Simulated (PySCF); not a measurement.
Species: C4H5FO.
Numbering: `[F:1][C@@H:2]1[CH:3]=[CH:4][O:5][CH2:6]1` (hydrogens: H7 on C2; H8 on C3; H9 on C4; H10, H11 on C6)

The same species was optimised twice, with GFN2-xTB and with PBE0-D3(BJ)/def2-SVP (PySCF), and the same property calculations (PySCF, gas phase) were run on both structures.

| coordinate | GFN2-xTB | PBE0-D3(BJ)/def2-SVP | change |
| --- | --- | --- | --- |
| C3=C4 (Å) | 1.328 | 1.340 | +0.012 |
| C2–C6 (Å) | 1.539 | 1.528 | -0.011 |
| C4–O5 (Å) | 1.351 | 1.344 | -0.007 |
| C2–C3 (Å) | 1.499 | 1.494 | -0.005 |
| O5–C6 (Å) | 1.425 | 1.426 | +0.001 |
| F1–C2 (Å) | 1.389 | 1.389 | 0.000 |
| C4–O5–C6 (°) | 107.7 | 106.5 | -1.2 |
| C2–C3–C4 (°) | 108.3 | 107.4 | -0.9 |
| F1–C2–C6 (°) | 110.3 | 110.9 | +0.6 |
| C3–C2–C6 (°) | 101.7 | 101.1 | -0.6 |
| F1–C2–C3 (°) | 111.8 | 111.3 | -0.5 |
| C3–C4–O5 (°) | 115.3 | 115.5 | +0.2 |
| C2–C6–O5 (°) | 107.0 | 107.1 | +0.1 |

Rotational constants: A = 7142, B = 3511, C = 2651 MHz (GFN2-xTB) against A = 6863, B = 3609, C = 2775 MHz (PBE0-D3(BJ)/def2-SVP). Point groups within 0.08 Å: C1 and C1.

On the GFN2-xTB structure: lowest singlet, TDDFT (eV) 6.39 [wB97X-D/def2-SVPD]; lowest triplet, Tamm–Dancoff (eV) 4.26 [wB97X-D/def2-SVPD]; isotropic polarisability (au) 49.1 [wB97X-D/def2-SVPD]; HOMO (eV) -8.80 [wB97X-D/def2-SVPD]; LUMO (eV) 1.89 [wB97X-D/def2-SVPD]; dipole (D) 1.56 [wB97X-D/def2-SVPD]; HOMO (eV) -6.87 [PBE0/pcSseg-1]; LUMO (eV) 0.25 [PBE0/pcSseg-1]; dipole (D) 1.51 [PBE0/pcSseg-1]; GIAO shielding of F1 (ppm) 345.4 [PBE0/pcSseg-1]; GIAO shielding of C2 (ppm) 87.4 [PBE0/pcSseg-1]; GIAO shielding of C3 (ppm) 81.9 [PBE0/pcSseg-1]; GIAO shielding of C4 (ppm) 25.7 [PBE0/pcSseg-1]; GIAO shielding of O5 (ppm) 191.8 [PBE0/pcSseg-1]; GIAO shielding of C6 (ppm) 108.4 [PBE0/pcSseg-1].

What do these properties become on the PBE0-D3(BJ)/def2-SVP structure?

| property | level | on GFN2-xTB | on PBE0-D3(BJ)/def2-SVP | change |
| --- | --- | --- | --- | --- |
| lowest singlet, TDDFT (eV) | wB97X-D/def2-SVPD | 6.39 | 6.37 | -0.02 |
| lowest triplet, Tamm–Dancoff (eV) | wB97X-D/def2-SVPD | 4.26 | 4.18 | -0.08 |
| isotropic polarisability (au) | wB97X-D/def2-SVPD | 49.1 | 49.6 | +0.5 |
| HOMO (eV) | wB97X-D/def2-SVPD | -8.80 | -8.82 | -0.02 |
| LUMO (eV) | wB97X-D/def2-SVPD | 1.89 | 1.84 | -0.05 |
| dipole (D) | wB97X-D/def2-SVPD | 1.56 | 1.76 | +0.20 |
| energy, GFN2-xTB geometry as zero (kcal/mol) | wB97X-D/def2-SVPD | 0.0 | -0.7 | -0.7 |
| HOMO (eV) | PBE0/pcSseg-1 | -6.87 | -6.89 | -0.02 |
| LUMO (eV) | PBE0/pcSseg-1 | 0.25 | 0.19 | -0.06 |
| dipole (D) | PBE0/pcSseg-1 | 1.51 | 1.71 | +0.20 |
| energy, GFN2-xTB geometry as zero (kcal/mol) | PBE0/pcSseg-1 | 0.0 | -0.6 | -0.6 |
| GIAO shielding of F1 (ppm) | PBE0/pcSseg-1 | 345.4 | 340.5 | -4.9 |
| GIAO shielding of C2 (ppm) | PBE0/pcSseg-1 | 87.4 | 90.6 | +3.2 |
| GIAO shielding of C3 (ppm) | PBE0/pcSseg-1 | 81.9 | 80.7 | -1.2 |
| GIAO shielding of C4 (ppm) | PBE0/pcSseg-1 | 25.7 | 22.6 | -3.1 |
| GIAO shielding of O5 (ppm) | PBE0/pcSseg-1 | 191.8 | 188.8 | -3.0 |
| GIAO shielding of C6 (ppm) | PBE0/pcSseg-1 | 108.4 | 106.5 | -1.9 |

The heavy atoms differ by 0.082 Å rms after alignment. Among bonds between heavy atoms C2–C6 and C3=C4 change most and about equally (-0.011 to +0.012 Å). Changes are differences of the printed values. Neither structure is proved a minimum here.

Note: wB97X-D ran without an empirical dispersion term, which enters the total energy and its gradient alone.

Wall times with 11 atoms in the input: PBE0/pcSseg-1 NMR shielding (2 runs), 10 to 11 s each; TDDFT wB97X-D/def2-SVPD (2 runs), 23 to 37 s each; PBE0-D3(BJ)/def2-SVP geometry optimisation, 47 s. They ran on one thread of Arm Neoverse V1 (where recorded). Each time covers all that its run computed. Some hosts were shared with other jobs, which can slow a run.
